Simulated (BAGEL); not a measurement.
**doublet [C2HClFO]2+ at 4 levels**

Aim: a comparison of 4 runs (UHF/STO-3G, UHF/3-21G, ROHF/6-31G*, ROHF/cc-pVDZ) of doublet [C2HClFO]2+. 

The results are computed with BAGEL 1.2.2.

1 further run of the same task is left out (set aside as unsound or not needed). Runs told in other sessions of the task aren't counted.

### Step 1. Starting point

The species is [C2HClFO]2+ (6 atoms), meant as a doublet with charge +2. As SMILES of the parent species, `[O+]#CC(F)Cl`. The shape is that of a GFN2-xTB optimisation. That shape belongs to the parent species and isn't relaxed for this state.

Bond lengths: O1–C2 1.116 Å, C2–C3 1.434 Å, C3–F4 1.318 Å, C3–Cl5 1.862 Å, C3–H6 1.107 Å. Angles: O1–C2–C3 178.1°, C2–C3–F4 116.3°, C2–C3–Cl5 86.6°, F4–C3–Cl5 113.1°, C2–C3–H6 116.5°, F4–C3–H6 110.6°, Cl5–C3–H6 111.8°.

### Step 2. The energy at UHF/STO-3G (density fitting with qzvpp-jkfit) (run 1)

Contents of input.json:

```json
{ "bagel" : [

{
  "title" : "molecule",
  "basis" : "sto-3g",
  "df_basis" : "qzvpp-jkfit",
  "angstrom" : true,
  "geometry" : [
    { "atom" : "O", "xyz" : [    1.385050,   -0.720780,    1.330660 ] },
    { "atom" : "C", "xyz" : [    0.560810,   -0.402670,    0.648600 ] },
    { "atom" : "C", "xyz" : [   -0.474190,    0.045930,   -0.237080 ] },
    { "atom" : "F", "xyz" : [   -0.795630,   -0.771000,   -1.220490 ] },
    { "atom" : "Cl", "xyz" : [    0.707750,    1.386410,   -0.759620 ] },
    { "atom" : "H", "xyz" : [   -1.383790,    0.462100,    0.237930 ] }
  ]
},
{ "title" : "uhf", "charge" : 2, "nopen" : 1 },
{ "title" : "print", "file" : "orbitals.molden", "orbitals" : true }

]}
```

Launch:

```bash
BAGEL_NUM_THREADS=1 BAGEL input.json > input.out
```

What it wrote:

```text
* using 1 threads per process

  ===============================================================
  ===============================================================

  *** Geometry ***

  { "atom" : "O", "xyz" : [      2.617365,     -1.362077,      2.514583 ] },
  { "atom" : "C", "xyz" : [      1.059777,     -0.760936,      1.225676 ] },
  { "atom" : "C", "xyz" : [     -0.896089,      0.086795,     -0.448016 ] },
  { "atom" : "F", "xyz" : [     -1.503523,     -1.456979,     -2.306392 ] },
  { "atom" : "Cl", "xyz" : [      1.337454,      2.619935,     -1.435474 ] },
  { "atom" : "H", "xyz" : [     -2.614984,      0.873242,      0.449623 ] },

  Number of auxiliary basis functions:      450

  Since a DF basis is specified, we compute 2- and 3-index integrals:
    o Being stored without compression. Storage requirement is 0.003 GB

  Number of basis functions:       30
  Number of electrons      :       47

    * METHOD: MOLECULE                             0.23

  *** Open-shell HF ***

  === Nuclear Repulsion ===
   209.5053795870

      * DIIS with orbital gradients will be used.

  === UHF iteration (sto-3g) ===
      0       -700.41268248          0.08135603           0.05
      1       -700.60357943          0.07675580           0.05
      2       -700.70746195          0.05974122           0.05
      3       -700.88266582          0.00644913           0.05
      4       -700.89466202          0.00404357           0.05
      5       -700.90229834          0.00127293           0.05
      6       -700.90281141          0.00080661           0.05
      7       -700.90314923          0.00049098           0.05
      8       -700.90330889          0.00034545           0.05
      9       -700.90344740          0.00021696           0.05
[... 50 lines of this table left out ...]
     60       -700.90414062          0.00000002           0.05
     61       -700.90414062          0.00000001           0.05
     62       -700.90414062          0.00000001           0.05
     63       -700.90414062          0.00000001           0.06
    * SCF iteration converged.

    * S^2 (UHF) is 0.7622

    * Permanent dipole moment:
           (    0.425485,    -0.266888,    -0.926591) a.u.

    * METHOD: UHF                                  3.61

    * METHOD: PRINT                                0.00

  ===============================================================
```

Wall time 4.2 s (1 thread of Arm Neoverse N1, shared host); peak memory 0.084 GiB.

### Step 3. The energy at UHF/3-21G (density fitting with qzvpp-jkfit) (run 2)

Contents of input.json:

```json
{ "bagel": [

{
  "title": "molecule",
  "basis": "3-21g",
  "df_basis": "qzvpp-jkfit",
  "angstrom": true,
  "geometry": [
    { "atom": "O", "xyz": [    1.385050,   -0.720780,    1.330660 ] },
    { "atom": "C", "xyz": [    0.560810,   -0.402670,    0.648600 ] },
    { "atom": "C", "xyz": [   -0.474190,    0.045930,   -0.237080 ] },
    { "atom": "F", "xyz": [   -0.795630,   -0.771000,   -1.220490 ] },
    { "atom": "Cl", "xyz": [    0.707750,    1.386410,   -0.759620 ] },
    { "atom": "H", "xyz": [   -1.383790,    0.462100,    0.237930 ] }
  ]
},
{ "title": "uhf", "charge": 2, "nopen": 1 },
{ "title": "print", "file": "orbitals.molden", "orbitals": true }

]}
```

Launch:

```bash
BAGEL_NUM_THREADS=1 BAGEL input.json > input.out
```

What it wrote:

```text
* using 1 threads per process

  ===============================================================
  ===============================================================

  *** Geometry ***

  { "atom" : "O", "xyz" : [      2.617365,     -1.362077,      2.514583 ] },
  { "atom" : "C", "xyz" : [      1.059777,     -0.760936,      1.225676 ] },
  { "atom" : "C", "xyz" : [     -0.896089,      0.086795,     -0.448016 ] },
  { "atom" : "F", "xyz" : [     -1.503523,     -1.456979,     -2.306392 ] },
  { "atom" : "Cl", "xyz" : [      1.337454,      2.619935,     -1.435474 ] },
  { "atom" : "H", "xyz" : [     -2.614984,      0.873242,      0.449623 ] },

  Number of auxiliary basis functions:      450

  Since a DF basis is specified, we compute 2- and 3-index integrals:
    o Being stored without compression. Storage requirement is 0.009 GB

  Number of basis functions:       51
  Number of electrons      :       47

    * METHOD: MOLECULE                             0.24

  *** Open-shell HF ***

  === Nuclear Repulsion ===
   209.5053795870

      * DIIS with orbital gradients will be used.

  === UHF iteration (3-21g) ===
      0       -705.06920024          0.07772367           0.10
      1       -705.17319508          0.08688982           0.09
      2       -705.21475663          0.08170628           0.10
      3       -705.47029221          0.00490372           0.10
      4       -705.47282528          0.00208392           0.09
      5       -705.47366166          0.00078182           0.10
      6       -705.47387234          0.00020049           0.10
      7       -705.47392009          0.00013142           0.09
      8       -705.47396052          0.00010749           0.10
      9       -705.47399419          0.00009940           0.09
[... 71 lines of this table left out ...]
     81       -705.47432844          0.00000002           0.09
     82       -705.47432844          0.00000002           0.09
     83       -705.47432844          0.00000001           0.09
     84       -705.47432844          0.00000001           0.09
    * SCF iteration converged.

    * S^2 (UHF) is 0.7612

    * Permanent dipole moment:
           (    0.384563,    -0.824949,    -0.938850) a.u.

    * METHOD: UHF                                  8.29

    * METHOD: PRINT                                0.01

  ===============================================================
```

Run time: 8.7 s. Hardware: 1 thread of Arm Neoverse N1, shared host; peak memory 0.084 GiB.

### Step 4. The energy at ROHF/6-31G(d) (density fitting with qzvpp-jkfit, spherical functions) (run 3)

Contents of calc.json:

```json
{ "bagel": [

{
  "title": "molecule",
  "basis": "6-31gs.json",
  "df_basis": "qzvpp-jkfit",
  "angstrom": true,
  "geometry": [
    { "atom": "O", "xyz": [    1.385050,   -0.720780,    1.330660 ] },
    { "atom": "C", "xyz": [    0.560810,   -0.402670,    0.648600 ] },
    { "atom": "C", "xyz": [   -0.474190,    0.045930,   -0.237080 ] },
    { "atom": "F", "xyz": [   -0.795630,   -0.771000,   -1.220490 ] },
    { "atom": "Cl", "xyz": [    0.707750,    1.386410,   -0.759620 ] },
    { "atom": "H", "xyz": [   -1.383790,    0.462100,    0.237930 ] }
  ]
},
{ "title": "rohf", "charge": 2, "nopen": 1 },
{ "title": "print", "file": "orbitals.molden", "orbitals": true }

]}
```

The basis set 6-31G* is read from a file made from the Basis Set Exchange's data (not shown).

Launch:

```bash
BAGEL_NUM_THREADS=1 BAGEL calc.json > calc.out
```

What it wrote:

```text
* using 1 threads per process

  ===============================================================
  ===============================================================

  *** Geometry ***

  { "atom" : "O", "xyz" : [      2.617365,     -1.362077,      2.514583 ] },
  { "atom" : "C", "xyz" : [      1.059777,     -0.760936,      1.225676 ] },
  { "atom" : "C", "xyz" : [     -0.896089,      0.086795,     -0.448016 ] },
  { "atom" : "F", "xyz" : [     -1.503523,     -1.456979,     -2.306392 ] },
  { "atom" : "Cl", "xyz" : [      1.337454,      2.619935,     -1.435474 ] },
  { "atom" : "H", "xyz" : [     -2.614984,      0.873242,      0.449623 ] },

  Number of auxiliary basis functions:      450

  Since a DF basis is specified, we compute 2- and 3-index integrals:
    o Being stored without compression. Storage requirement is 0.021 GB

  Number of basis functions:       76
  Number of electrons      :       47

    * METHOD: MOLECULE                             0.32

  *** Open-shell HF ***

  === Nuclear Repulsion ===
   209.5053795870

      * DIIS with orbital gradients will be used.

  === ROHF iteration (6-31gs.json) ===
      0       -708.63512767          0.06510341           0.15
      1       -708.71688125          0.06759574           0.15
      2       -708.78345233          0.05959948           0.15
      3       -709.06855112          0.00371249           0.16
      4       -709.07104712          0.00183012           0.16
      5       -709.07175506          0.00052572           0.16
      6       -709.07188237          0.00016602           0.16
      7       -709.07191615          0.00010282           0.16
      8       -709.07193571          0.00009180           0.15
      9       -709.07194579          0.00008894           0.15
[... 24 lines of this table left out ...]
     34       -709.07254633          0.00000003           0.15
     35       -709.07254634          0.00000002           0.15
     36       -709.07254634          0.00000002           0.15
     37       -709.07254634          0.00000001           0.15
    * SCF iteration converged.

    * S^2 (ROHF) is 0.7500

    * Permanent dipole moment:
           (    0.314359,    -0.887570,    -0.749298) a.u.

    * METHOD: ROHF                                 6.10

    * METHOD: PRINT                                0.02

  ===============================================================
```

Wall time 6.6 s (1 thread of Arm Neoverse N1, shared host); peak memory 0.1 GiB.

### Step 5. A single-point energy at ROHF/cc-pVDZ (density fitting with qzvpp-jkfit) (run 4)

Contents of job.json:

```json
{ "bagel" : [

{
  "title" : "molecule",
  "basis" : "cc-pvdz.json",
  "df_basis" : "qzvpp-jkfit",
  "angstrom" : true,
  "geometry" : [
    { "atom" : "O", "xyz" : [    1.385050,   -0.720780,    1.330660 ] },
    { "atom" : "C", "xyz" : [    0.560810,   -0.402670,    0.648600 ] },
    { "atom" : "C", "xyz" : [   -0.474190,    0.045930,   -0.237080 ] },
    { "atom" : "F", "xyz" : [   -0.795630,   -0.771000,   -1.220490 ] },
    { "atom" : "Cl", "xyz" : [    0.707750,    1.386410,   -0.759620 ] },
    { "atom" : "H", "xyz" : [   -1.383790,    0.462100,    0.237930 ] }
  ]
},
{ "title" : "rohf", "charge" : 2, "nopen" : 1 },
{ "title" : "print", "file" : "orbitals.molden", "orbitals" : true }

]}
```

The basis set cc-pVDZ is read from a file made from the Basis Set Exchange's data (not shown).

Launch:

```bash
BAGEL_NUM_THREADS=1 BAGEL job.json > job.out
```

What it wrote:

```text
* using 1 threads per process

  ===============================================================
  ===============================================================

  *** Geometry ***

  { "atom" : "O", "xyz" : [      2.617365,     -1.362077,      2.514583 ] },
  { "atom" : "C", "xyz" : [      1.059777,     -0.760936,      1.225676 ] },
  { "atom" : "C", "xyz" : [     -0.896089,      0.086795,     -0.448016 ] },
  { "atom" : "F", "xyz" : [     -1.503523,     -1.456979,     -2.306392 ] },
  { "atom" : "Cl", "xyz" : [      1.337454,      2.619935,     -1.435474 ] },
  { "atom" : "H", "xyz" : [     -2.614984,      0.873242,      0.449623 ] },

  Number of auxiliary basis functions:      450

  Since a DF basis is specified, we compute 2- and 3-index integrals:
    o Being stored without compression. Storage requirement is 0.022 GB

  Number of basis functions:       79
  Number of electrons      :       47

    * METHOD: MOLECULE                             0.32

  *** Open-shell HF ***

  === Nuclear Repulsion ===
   209.5053795870

      * DIIS with orbital gradients will be used.

  === ROHF iteration (cc-pvdz.json) ===
      0       -708.70876378          0.05345661           0.17
      1       -708.78299833          0.05509884           0.16
      2       -708.84430700          0.04702871           0.16
      3       -709.11390953          0.00358150           0.16
      4       -709.11695680          0.00171112           0.16
      5       -709.11778477          0.00049499           0.16
      6       -709.11792436          0.00017520           0.16
      7       -709.11796007          0.00010705           0.16
      8       -709.11797773          0.00009516           0.16
      9       -709.11798808          0.00009184           0.17
[... 25 lines of this table left out ...]
     35       -709.11850719          0.00000004           0.17
     36       -709.11850719          0.00000002           0.17
     37       -709.11850719          0.00000001           0.17
     38       -709.11850719          0.00000001           0.17
    * SCF iteration converged.

    * S^2 (ROHF) is 0.7500

    * Permanent dipole moment:
           (    0.299554,    -0.885913,    -0.764843) a.u.

    * METHOD: ROHF                                 6.67

    * METHOD: PRINT                                0.02

  ===============================================================
```

Wall time 7.2 s (1 thread of Arm Neoverse N1, shared host); peak memory 0.1 GiB.

### Step 6. All runs side by side

```tsv
run	level	energy (Eh)	⟨S²⟩	wall time
1	UHF/STO-3G (density fitting with qzvpp-jkfit)	-700.904141	0.762	4.2 s
2	UHF/3-21G (density fitting with qzvpp-jkfit)	-705.474328	0.761	8.7 s
3	ROHF/6-31G* (density fitting with qzvpp-jkfit, spherical functions)	-709.072546	0.750	6.6 s
4	ROHF/cc-pVDZ (density fitting with qzvpp-jkfit)	-709.118507	0.750	7.2 s
```

### Step 7. Results

| quantity | value |
| --- | --- |
| run 4: total energy | -709.11851 Eh |
| run 4: ⟨S²⟩ | 0.750 |

In run 1 the basis is minimal, so the values are rough. All runs together took 27 s, the longest 8.7 s.
